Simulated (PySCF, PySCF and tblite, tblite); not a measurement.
# 1-phenylethanol (C8H10O): conformers and averaged spectra, part 2 of 2

PySCF and tblite. Atoms count from 0. The steps go on from the part before.

## (9) Shieldings, conformer 2: wB97X-D/pcSseg-1 in chloroform

Job settings and geometry (Å):

```
{"job": {"xc": "wB97X-D", "basis": "pcSseg-1", "solvent": "chloroform", "kind": "nmr", "pop": false}, "charge": 0, "multiplicity": 1}
C     -2.199028     0.237034     0.936592
C     -1.529211     0.128140    -0.429414
O     -1.975196    -1.012426    -1.120745
C     -0.025672     0.055638    -0.294657
C      0.649943    -1.158075    -0.437350
C      2.032926    -1.219002    -0.269145
C      2.755640    -0.069317     0.042917
C      2.087065     1.147189     0.181526
C      0.706553     1.207694     0.010583
H     -3.294244     0.317443     0.829819
H     -1.968113    -0.655924     1.537548
H     -1.849891     1.123897     1.485678
H     -1.765880     1.045061    -1.009047
H     -2.936474    -1.019351    -1.091945
H      0.075547    -2.049618    -0.693251
H      2.550575    -2.174534    -0.386543
H      3.839476    -0.118218     0.172707
H      2.646039     2.056050     0.417566
H      0.190140     2.167570     0.109700
```

What it wrote:

```text
coarse grid: 15976 points
cycle   1  E = -385.7691764674  dE =  1.710e+00  |g| = 6.361e-01  |ddm| = 4.057e+00
cycle   2  E = -385.7773566998  dE = -8.180e-03  |g| = 6.666e-01  |ddm| = 1.120e+00
cycle   3  E = -385.8504140196  dE = -7.306e-02  |g| = 5.328e-02  |ddm| = 5.421e-01
cycle   4  E = -385.8510077019  dE = -5.937e-04  |g| = 2.245e-02  |ddm| = 7.704e-02
cycle   5  E = -385.8511332289  dE = -1.255e-04  |g| = 4.432e-03  |ddm| = 3.069e-02
cycle   6  E = -385.8511383990  dE = -5.170e-06  |g| = 1.219e-03  |ddm| = 5.474e-03
final grid: 154592 points
cycle   7  E = -385.9202466258  dE = -1.949e-04  |g| = 3.967e-03  |ddm| = 6.010e-02
cycle   8  E = -385.9202505188  dE = -3.893e-06  |g| = 2.700e-03  |ddm| = 1.051e-02
cycle   9  E = -385.9202522036  dE = -1.685e-06  |g| = 7.163e-04  |ddm| = 2.975e-03
cycle  10  E = -385.9202523461  dE = -1.425e-07  |g| = 3.375e-04  |ddm| = 1.441e-03
cycle  11  E = -385.9202523728  dE = -2.676e-08  |g| = 4.256e-05  |ddm| = 3.607e-04
cycle  12  E = -385.9202523739  dE = -1.026e-09  |g| = 2.060e-05  |ddm| = 1.430e-04
cycle  13  E = -385.9202523740  dE = -1.164e-10  |g| = 5.594e-06  |ddm| = 3.142e-05
converged SCF energy = -385.9202523740

GIAO shielding tensors (ppm)
atom      isotropic    diamagn.    paramagn.     s11        s22        s33       span
  0 C      153.253     248.594     -95.341    129.755    149.122    180.883     51.128
  1 C      114.286     240.291    -126.005     96.777     99.067    147.014     50.237
  2 O      282.253     389.301    -107.048    229.392    293.486    323.881     94.490
  3 C       31.108     261.879    -230.771    -64.956     -6.627    164.908    229.864
  4 C       54.061     249.877    -195.816    -55.705     33.564    184.322    240.027
  5 C       49.210     254.361    -205.152    -63.827     34.719    176.736    240.563
  6 C       51.342     254.597    -203.255    -59.649     37.362    176.314    235.963
  7 C       49.888     254.288    -204.400    -63.049     36.305    176.408    239.457
  8 C       52.186     251.777    -199.591    -54.470     40.369    170.658    225.128
  9 H       29.851      28.957       0.895     25.918     27.377     36.258     10.340
 10 H       30.157      30.360      -0.203     26.975     29.228     34.269      7.294
 11 H       29.950      30.415      -0.465     24.924     29.442     35.485     10.561
 12 H       26.390      30.738      -4.347     22.124     26.159     30.888      8.764
 13 H       30.304      30.641      -0.338     20.761     27.337     42.813     22.052
 14 H       23.346      32.460      -9.114     18.579     21.836     29.622     11.043
 15 H       23.705      29.597      -5.891     20.166     24.262     26.689      6.523
 16 H       23.866      28.869      -5.002     20.486     24.802     26.311      5.824
 17 H       23.778      29.662      -5.884     20.294     24.413     26.627      6.333
 18 H       23.968      32.687      -8.719     20.119     22.842     28.943      8.824
```

Wall time 42 s (1 thread of Arm Neoverse V1, shared host); peak memory 1.1 GiB.

This run: HOMO -8.79 eV, LUMO 1.50 eV; dipole 2.28 D.

## (10) Single-point energy, conformer 2: PBE0/def2-SVPD in chloroform

The job, as its differences from that of step 9:

```diff
@@ -1,2 +1,2 @@
-{"job": {"xc": "wB97X-D", "basis": "pcSseg-1", "solvent": "chloroform", "kind": "nmr", "pop": false}, "charge": 0, "multiplicity": 1}
+{"job": {"xc": "PBE0", "basis": "def2-SVPD", "solvent": "chloroform", "kind": "sp"}, "charge": 0, "multiplicity": 1}
 C     -2.199028     0.237034     0.936592
```

What it wrote:

```text
coarse grid: 15976 points
cycle   1  E = -385.2445351334  dE =  1.254e+00  |g| = 6.202e-01  |ddm| = 1.780e+01
cycle   2  E = -385.1878681178  dE =  5.667e-02  |g| = 8.423e-01  |ddm| = 3.565e+00
cycle   3  E = -385.3267340918  dE = -1.389e-01  |g| = 8.840e-02  |ddm| = 1.495e+00
cycle   4  E = -385.3282007212  dE = -1.467e-03  |g| = 3.212e-02  |ddm| = 2.826e-01
cycle   5  E = -385.3284515239  dE = -2.508e-04  |g| = 5.875e-03  |ddm| = 1.313e-01
cycle   6  E = -385.3284576318  dE = -6.108e-06  |g| = 3.113e-03  |ddm| = 2.713e-02
final grid: 154592 points
cycle   7  E = -385.3912504961  dE = -4.691e-05  |g| = 9.775e-03  |ddm| = 4.241e-01
cycle   8  E = -385.3912267121  dE =  2.378e-05  |g| = 1.393e-02  |ddm| = 8.960e-02
cycle   9  E = -385.3912745368  dE = -4.782e-05  |g| = 1.570e-03  |ddm| = 3.847e-02
cycle  10  E = -385.3912751891  dE = -6.523e-07  |g| = 2.271e-04  |ddm| = 5.566e-03
cycle  11  E = -385.3912751999  dE = -1.073e-08  |g| = 1.086e-04  |ddm| = 1.459e-03
cycle  12  E = -385.3912752024  dE = -2.508e-09  |g| = 3.629e-05  |ddm| = 4.010e-04
cycle  13  E = -385.3912752027  dE = -3.124e-10  |g| = 5.629e-06  |ddm| = 1.499e-04
converged SCF energy = -385.3912752027
```

Wall time 24 s (1 thread of Arm Neoverse V1, shared host); peak memory 0.91 GiB.

Key values: HOMO -7.01 eV, LUMO -0.27 eV; dipole 2.25 D.

## (11) Couplings, conformer 1: B3LYP/pcSseg-1+pcJ-1

Job settings and geometry (Å):

```
{"job": {"xc": "B3LYP", "basis": {"default": "pcSseg-1", "H": "pcJ-1"}, "nuclei": ["H", "F", "P", "Si", "B"], "kind": "j"}, "charge": 0, "multiplicity": 1}
C     -2.379047     0.249436     0.635709
C     -1.526256    -0.095539    -0.572784
O     -1.904147    -1.387158    -0.983936
C     -0.047686    -0.005986    -0.251862
C      0.651451     1.192689    -0.420536
C      2.000004     1.282983    -0.081305
C      2.668462     0.169776     0.427711
C      1.980179    -1.031471     0.593599
C      0.630380    -1.118182     0.257189
H     -3.444977     0.169194     0.377119
H     -2.164890    -0.450645     1.456657
H     -2.169841     1.270359     0.984629
H     -1.742334     0.644502    -1.371048
H     -1.339706    -1.635294    -1.724265
H      0.132282     2.065952    -0.827789
H      2.534556     2.226057    -0.220707
H      3.726993     0.237802     0.690331
H      2.499055    -1.908515     0.988926
H      0.083397    -2.056204     0.380479
```

What it wrote:

```text
coarse grid: 15976 points
cycle   1  E = -385.8738647367  dE =  1.260e+00  |g| = 7.544e-01  |ddm| = 3.894e+00
cycle   2  E = -385.7669869704  dE =  1.069e-01  |g| = 1.081e+00  |ddm| = 2.095e+00
cycle   3  E = -385.9885980149  dE = -2.216e-01  |g| = 1.172e-01  |ddm| = 1.455e+00
cycle   4  E = -385.9910824356  dE = -2.484e-03  |g| = 4.605e-02  |ddm| = 1.604e-01
cycle   5  E = -385.9915460616  dE = -4.636e-04  |g| = 1.649e-02  |ddm| = 5.981e-02
cycle   6  E = -385.9916127154  dE = -6.665e-05  |g| = 6.025e-03  |ddm| = 2.049e-02
cycle   7  E = -385.9916224419  dE = -9.726e-06  |g| = 5.570e-04  |ddm| = 5.788e-03
final grid: 154592 points
cycle   8  E = -386.0753237143  dE = -5.786e-05  |g| = 6.242e-03  |ddm| = 5.118e-02
cycle   9  E = -386.0753201131  dE =  3.601e-06  |g| = 7.359e-03  |ddm| = 1.231e-02
cycle  10  E = -386.0753337438  dE = -1.363e-05  |g| = 7.005e-04  |ddm| = 6.921e-03
cycle  11  E = -386.0753338185  dE = -7.467e-08  |g| = 3.145e-04  |ddm| = 1.020e-03
cycle  12  E = -386.0753338359  dE = -1.749e-08  |g| = 5.293e-05  |ddm| = 3.093e-04
cycle  13  E = -386.0753338363  dE = -4.003e-10  |g| = 3.368e-05  |ddm| = 7.751e-05
cycle  14  E = -386.0753338367  dE = -3.124e-10  |g| = 5.919e-06  |ddm| = 3.570e-05
converged SCF energy = -386.0753338367

Indirect spin-spin couplings (Hz)
  i      j    bonds     total        FC       PSO       DSO        SD
  9 H   10 H    2    -13.027   -12.938     2.209    -2.298         -
  9 H   11 H    2    -13.571   -13.462     2.341    -2.450         -
  9 H   12 H    3      4.637     4.692     0.149    -0.204         -
  9 H   13 H    4     -0.282     0.087     2.204    -2.573         -
  9 H   14 H    5     -0.298    -0.215     0.526    -0.609         -
  9 H   16 H    7     -0.384    -0.228     0.773    -0.929         -
  9 H   18 H    5     -0.273    -0.149     0.630    -0.754         -
 10 H   11 H    2    -14.426   -14.340     2.175    -2.260         -
 10 H   12 H    3     13.514    13.911     2.260    -2.657         -
 10 H   13 H    4     -0.635    -0.281     2.094    -2.448         -
 10 H   15 H    6     -0.168    -0.024     0.641    -0.785         -
 10 H   18 H    5      0.236     0.033    -1.125     1.327         -
 11 H   12 H    3      2.706     2.709     0.053    -0.056         -
 11 H   13 H    4      3.854     4.198     2.118    -2.462         -
 11 H   14 H    5      0.188     0.012    -0.968     1.144         -
 11 H   17 H    6     -0.152    -0.005     0.644    -0.791         -
 12 H   13 H    3      0.928     1.086     0.530    -0.688         -
 12 H   14 H    4     -0.376    -0.716    -1.694     2.034         -
 12 H   16 H    6     -0.611    -0.422     0.867    -1.056         -
 12 H   17 H    5      0.444     0.659     1.063    -1.278         -
 12 H   18 H    4     -1.001    -0.748     1.348    -1.601         -
 13 H   15 H    6     -0.163    -0.021     0.611    -0.753         -
 13 H   18 H    5      0.201     0.061    -1.059     1.199         -
 14 H   15 H    3      8.499     8.714     0.053    -0.268         -
 14 H   16 H    4      0.768     1.079     1.448    -1.759         -
 14 H   17 H    5      0.376     0.696     1.462    -1.781         -
 14 H   18 H    4      1.460     1.785     1.516    -1.841         -
 15 H   16 H    3      8.243     8.479     0.181    -0.417         -
 15 H   17 H    4      0.840     1.162     1.492    -1.815         -
 15 H   18 H    5      0.373     0.685     1.445    -1.757         -
 16 H   17 H    3      8.205     8.439     0.176    -0.411         -
 16 H   18 H    4      0.884     1.185     1.421    -1.722         -
 17 H   18 H    3      8.725     8.913     0.028    -0.215         -
```

Wall time 55 s (1 thread of Arm Neoverse V1, shared host); peak memory 1 GiB.

In short: HOMO -6.86 eV, LUMO -0.48 eV; dipole 1.37 D.

## (12) Couplings, conformer 2: B3LYP/pcSseg-1+pcJ-1

Job settings and geometry (Å):

```
{"job": {"xc": "B3LYP", "basis": {"default": "pcSseg-1", "H": "pcJ-1"}, "nuclei": ["H", "F", "P", "Si", "B"], "kind": "j"}, "charge": 0, "multiplicity": 1}
C     -2.199028     0.237034     0.936592
C     -1.529211     0.128140    -0.429414
O     -1.975196    -1.012426    -1.120745
C     -0.025672     0.055638    -0.294657
C      0.649943    -1.158075    -0.437350
C      2.032926    -1.219002    -0.269145
C      2.755640    -0.069317     0.042917
C      2.087065     1.147189     0.181526
C      0.706553     1.207694     0.010583
H     -3.294244     0.317443     0.829819
H     -1.968113    -0.655924     1.537548
H     -1.849891     1.123897     1.485678
H     -1.765880     1.045061    -1.009047
H     -2.936474    -1.019351    -1.091945
H      0.075547    -2.049618    -0.693251
H      2.550575    -2.174534    -0.386543
H      3.839476    -0.118218     0.172707
H      2.646039     2.056050     0.417566
H      0.190140     2.167570     0.109700
```

What it wrote:

```text
coarse grid: 15976 points
cycle   1  E = -385.8709596615  dE =  1.269e+00  |g| = 7.560e-01  |ddm| = 3.900e+00
cycle   2  E = -385.7635498059  dE =  1.074e-01  |g| = 1.081e+00  |ddm| = 1.909e+00
cycle   3  E = -385.9868050087  dE = -2.233e-01  |g| = 1.173e-01  |ddm| = 1.306e+00
cycle   4  E = -385.9893026586  dE = -2.498e-03  |g| = 4.476e-02  |ddm| = 1.448e-01
cycle   5  E = -385.9897429147  dE = -4.403e-04  |g| = 1.519e-02  |ddm| = 5.353e-02
cycle   6  E = -385.9897979663  dE = -5.505e-05  |g| = 6.016e-03  |ddm| = 1.940e-02
cycle   7  E = -385.9898078497  dE = -9.883e-06  |g| = 5.811e-04  |ddm| = 6.094e-03
final grid: 154592 points
cycle   8  E = -386.0728265657  dE = -5.617e-05  |g| = 6.259e-03  |ddm| = 4.328e-02
cycle   9  E = -386.0728227607  dE =  3.805e-06  |g| = 7.420e-03  |ddm| = 1.240e-02
cycle  10  E = -386.0728366354  dE = -1.387e-05  |g| = 8.220e-04  |ddm| = 7.127e-03
cycle  11  E = -386.0728367503  dE = -1.150e-07  |g| = 3.238e-04  |ddm| = 1.035e-03
cycle  12  E = -386.0728367707  dE = -2.041e-08  |g| = 9.619e-05  |ddm| = 3.154e-04
cycle  13  E = -386.0728367729  dE = -2.139e-09  |g| = 3.919e-05  |ddm| = 1.251e-04
cycle  14  E = -386.0728367733  dE = -3.951e-10  |g| = 4.717e-06  |ddm| = 4.119e-05
converged SCF energy = -386.0728367733

Indirect spin-spin couplings (Hz)
  i      j    bonds     total        FC       PSO       DSO        SD
  9 H   10 H    2    -12.087   -12.000     2.225    -2.313         -
  9 H   11 H    2    -14.676   -14.609     2.230    -2.297         -
  9 H   12 H    3      4.891     4.946     0.152    -0.208         -
  9 H   14 H    5     -0.186    -0.036     0.738    -0.889         -
  9 H   16 H    7     -0.340    -0.185     0.769    -0.925         -
  9 H   18 H    5     -0.280    -0.210     0.477    -0.548         -
 10 H   11 H    2    -14.787   -14.695     2.148    -2.240         -
 10 H   12 H    3     13.635    14.028     2.254    -2.647         -
 10 H   13 H    4     -0.361    -0.227     0.182    -0.316         -
 11 H   12 H    3      2.031     2.035     0.104    -0.108         -
 11 H   13 H    4     -1.289    -1.012     1.456    -1.733         -
 11 H   15 H    6     -0.173    -0.014     0.700    -0.859         -
 11 H   18 H    5      0.289    -0.007    -1.515     1.812         -
 12 H   13 H    3      0.169     0.377     0.809    -1.017         -
 12 H   14 H    4     -1.243    -1.012     1.213    -1.444         -
 12 H   15 H    5      0.388     0.594     1.023    -1.228         -
 12 H   16 H    6     -0.830    -0.644     0.859    -1.045         -
 12 H   18 H    4     -0.567    -0.840    -1.418     1.691         -
 13 H   14 H    5     -0.288    -0.052     1.550    -1.786         -
 13 H   15 H    6     -0.190     0.001     1.037    -1.228         -
 13 H   16 H    7     -0.204    -0.002     0.992    -1.195         -
 14 H   15 H    3      8.813     8.987     0.041    -0.216         -
 14 H   16 H    4      0.900     1.197     1.423    -1.720         -
 14 H   17 H    5      0.367     0.676     1.447    -1.757         -
 14 H   18 H    4      1.474     1.794     1.521    -1.842         -
 15 H   16 H    3      8.230     8.468     0.175    -0.413         -
 15 H   17 H    4      0.867     1.190     1.494    -1.816         -
 15 H   18 H    5      0.378     0.697     1.461    -1.779         -
 16 H   17 H    3      8.197     8.432     0.183    -0.418         -
 16 H   18 H    4      0.747     1.056     1.443    -1.753         -
 17 H   18 H    3      8.615     8.831     0.026    -0.242         -
```

Wall time 55 s (1 thread of Arm Neoverse V1, shared host); peak memory 1 GiB.

This run: HOMO -6.70 eV, LUMO -0.32 eV; dipole 1.79 D.

## (13) Averages: properties at wB97X-D/pcSseg-1 in chloroform

Job settings and geometry (Å):

```
{"job": {"study": "conf", "smiles": "C[C@H](O)c1ccccc1", "search": {"seed": 698, "n_embed": 90, "ff_keep": 18, "window": 3.0, "nmax": 8, "temps": [150, 200, 250, 298.15, 400], "t_ref": 298.15, "order": 0.0005, "geom": true}, "level": {"nmr": {"xc": "wB97X-D", "basis": "pcSseg-1", "solvent": "chloroform"}, "sp": {"xc": "PBE0", "basis": "def2-SVPD", "solvent": "chloroform"}, "j": {"xc": "B3LYP", "basis": {"default": "pcSseg-1", "H": "pcJ-1"}, "nuclei": ["H", "F", "P", "Si", "B"], "top": 4}}, "kind": "conf"}, "charge": 0, "multiplicity": 1}
C     -2.379047     0.249436     0.635709
C     -1.526256    -0.095539    -0.572784
O     -1.904147    -1.387158    -0.983936
C     -0.047686    -0.005986    -0.251862
C      0.651451     1.192689    -0.420536
C      2.000004     1.282983    -0.081305
C      2.668462     0.169776     0.427711
C      1.980179    -1.031471     0.593599
C      0.630380    -1.118182     0.257189
H     -3.444977     0.169194     0.377119
H     -2.164890    -0.450645     1.456657
H     -2.169841     1.270359     0.984629
H     -1.742334     0.644502    -1.371048
H     -1.339706    -1.635294    -1.724265
H      0.132282     2.065952    -0.827789
H      2.534556     2.226057    -0.220707
H      3.726993     0.237802     0.690331
H      2.499055    -1.908515     0.988926
H      0.083397    -2.056204     0.380479
```

What it wrote:

```text
conformer  sym    E(xTB)   E(DFT)   G(298.15 K)  weight  dipole/D
    1     C1      0.000    0.000    0.000   0.7991    1.658
    2     C1      0.512    0.865    0.818   0.2009    2.249

mean shielding (ppm) by class
class atoms           150 K      200 K      250 K   298.15 K      400 K
  0 C  0            155.623     155.49    155.366    155.265    155.104
  1 C  1            112.498    112.599    112.692    112.769     112.89
  2 O  2            277.861    278.109    278.338    278.525    278.824
  3 C  3             28.256     28.416     28.565     28.687     28.881
  4 C  4,8           52.883     52.896     52.909     52.919     52.936
  5 C  5,7           49.044     49.072     49.098      49.12     49.154
  6 C  6             50.431     50.482      50.53     50.569     50.631
  7 H  9,10,11       30.007     30.005     30.004     30.003     30.002
  8 H  12            26.558     26.548      26.54     26.533     26.521
  9 H  13            30.198     30.204     30.209     30.214     30.221
 10 H  14,18         23.671     23.671      23.67     23.669     23.668
 11 H  15,17         23.724     23.725     23.726     23.727     23.728
 12 H  16            23.836     23.838      23.84     23.841     23.843
```

The search (ETKDG and KDG, MMFF94s, GFN2-xTB) embedded 90 structures, kept 3 distinct ones after the force field and 3 after xTB; 2 were carried on (window 3.0 kcal/mol at the search's own energies). Energies: PBE0/def2-SVPD in chloroform with D3(BJ).

The conformers at 298 K:

```
no.  group  mirror pair  ΔE xTB  ΔE DFT    ΔG  weight (%)  μ (D)  C0–C1–O2–H13 (°)  O2–C1–C3–C4 (°)     A, B, C (GHz)
  1     C1           no    0.00    0.00  0.00        79.9   1.66              -177              151  3.48, 1.13, 0.97
  2     C1           no    0.51    0.86  0.82        20.1   2.25                50              -19  3.47, 1.16, 0.95
```

Energies in kcal/mol. ΔG holds xTB vibrations and rotation, symmetry numbers and mirror pairs.

Weights (%) by temperature:

```
no.  150 K  200 K  250 K  298 K  400 K
  1   94.2   88.8   83.9   79.9   73.5
  2    5.8   11.2   16.1   20.1   26.5
```

How the weights hang on the way they are made:

```
                      scheme    1   2  mean μ (D)
             DFT free energy   80  20        1.78
DFT energy, symmetry counted   81  19        1.77
            DFT energy alone   81  19        1.77
xTB energy, symmetry counted   70  30        1.83
             xTB free energy   69  31        1.84
       lowest conformer only  100   0        1.66
               equal weights   50  50        1.95
```

Shifts against references run at the same level ($^{17}$O H2O 339.6, $^{1}$H TMS 31.36, $^{13}$C TMS 185.3 ppm of shielding), by class of atoms, at 298 K:

```
       atoms                                             environment  no. 1  no. 2  average
          C3                             substituted aromatic carbon  157.2  154.2    156.6
      C5, C7                                             aromatic CH  136.3  135.7    136.2
          C6                                             aromatic CH  134.9  133.9    134.7
      C4, C8                                             aromatic CH  132.4  132.2    132.4
          C1                 sp3 CH bonded to O, on an aromatic ring   72.9   71.0     72.5
          C0                                           methyl carbon   29.5   32.0     30.0
    H14, H18                              hydrogen on an aromatic CH   7.69   7.70     7.69
    H15, H17                              hydrogen on an aromatic CH   7.64   7.62     7.63
         H16                              hydrogen on an aromatic CH   7.53   7.50     7.52
         H12  hydrogen on an sp3 CH bonded to O, on an aromatic ring   4.79   4.97     4.83
H9, H10, H11                             hydrogen on a methyl carbon   1.35   1.38     1.36
         H13                           hydrogen on an alcohol oxygen   1.17   1.06     1.15
          O2                                          alcohol oxygen   62.0   57.4     61.1
```

Couplings (Hz, B3LYP/pcSseg-1+pcJ-1; one pair named for each class, the eight largest averages at most for each number of bonds), from conformers that hold 100 % of the weight:

```
   pair  bonds  no. 1  no. 2  average
 H9–H10      2  -13.7  -13.8    -13.7
H14–H15      3    8.6    8.7      8.6
H15–H16      3    8.2    8.2      8.2
 H9–H12      3    7.0    6.8      6.9
H12–H13      3    0.9    0.2      0.8
H14–H18      4    1.5    1.5      1.5
H15–H17      4    0.8    0.9      0.8
H14–H16      4    0.8    0.8      0.8
H12–H14      4   -0.7   -0.9     -0.7
 H9–H13      4    1.0   -0.6      0.7
```

Effective distances for nuclear Overhauser effects, ⟨r⁻⁶⟩^(−1/6) as a mean over all pairs of two classes, so longer than the nearest pair where a class holds remote atoms (Å): H12···H13 2.35; H15···H16 2.49; H9···H12 2.60; H12···H14 2.69; H14···H15 2.79; H13···H14 2.94; H9···H13 3.22; H9···H14 3.43.

## (14) Results

This closing draws on all 2 parts.

| quantity | value |
| --- | --- |
| conformers | 2; the first in weight is no. 1 (C1), 80 % at 298 K |
| root-mean-square dipole | 1.79 D |
| averaged $^{13}$C shifts (wB97X-D/pcSseg-1 in chloroform) | 156.6, 136.2, 134.7, 132.4, 72.5, 30.0 ppm |
| averaged $^{1}$H shifts (wB97X-D/pcSseg-1 in chloroform) | 7.69, 7.63, 7.52, 4.83, 1.36, 1.15 ppm |

What this shows: Conformer 1 leads with 80 % at 298 K, and its share goes from 94 % at 150 K to 74 % at 400 K. Among conformers over 5 %, C3 differs by 3.0 ppm, while the average moves by 0.6 ppm from 150 to 400 K. Protons on O, N, S or Se exchange and bind to solvent, so their values hold for the lone molecule only.
